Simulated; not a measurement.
**What a trial cell of AlV relaxes into**

These are results of DFT PBE, scalar-relativistic, plane waves, PAW, not measurements. Cutoff 420 eV, Γ-centred k mesh, Gaussian smearing, collinear spin, first started from parallel moments.

The start puts AlV on the CuPt (L1_1) structure type (R-3m, No. 166), with Al in place of Cu, V in place of Pt, at a guessed volume.

```yaml
crystal:
  lattice:
    - [1.35828, 0.78420, 4.32636]
    - [-1.35828, 0.78420, 4.32636]
    - [0.00000, -1.56840, 4.32636]
  atoms:
    - { symbol: Al, position: [0.00000, 0.00000, 0.00000] }
    - { symbol: V, position: [0.50000, 0.50000, 0.50000] }
```

Cell and atoms relax at zero pressure; the relaxation can't lower the symmetry of the start. After a coarse first stage the cell is made exact in the group found at 0.06 Å.

Formation energies are uncorrected and refer to the elements' standard structures at the same level.

**Question.** Describe the relaxed structure.

**Answer.** It keeps R-3m (No. 166). The result has the CuPt (L1_1) structure. Conventional cell: a = 2.750 Å, c = 13.395 Å. Al has 6 V at 2.74 Å and 6 Al at 2.75 Å; V has 6 Al at 2.74 Å and 6 V at 2.75 Å.

```xyz
2
Lattice="1.3752 0.7940 4.4650 -1.3752 0.7940 4.4650 0.0000 -1.5879 4.4650" Properties=species:S:1:pos:R:3 pbc="T T T"
Al    0.0000    0.0000    0.0000
V     0.0000    0.0000    6.6976
```

**Question.** What are its volume, energy, gap and moment?

**Answer.** The volume per atom is 14.63 Å³ and the density is 4.42 g/cm³. The energy over the elements is -0.05 eV/atom, the gap on the 24×24×24 mesh is 0 eV (a metal) and the net moment per atom is 0.00 μB. The largest site moment is 0.00 μB.

The final run used a 24×24×24 mesh on its 2-atom cell and 0.10 eV smearing. The k mesh leaves about 4 meV/atom of noise in metals. A structure relaxed within its symmetry needn't be a true minimum.

Cost: 3 runs of about 5.2 core-minutes in all, on Arm Neoverse V2 (shared hosts).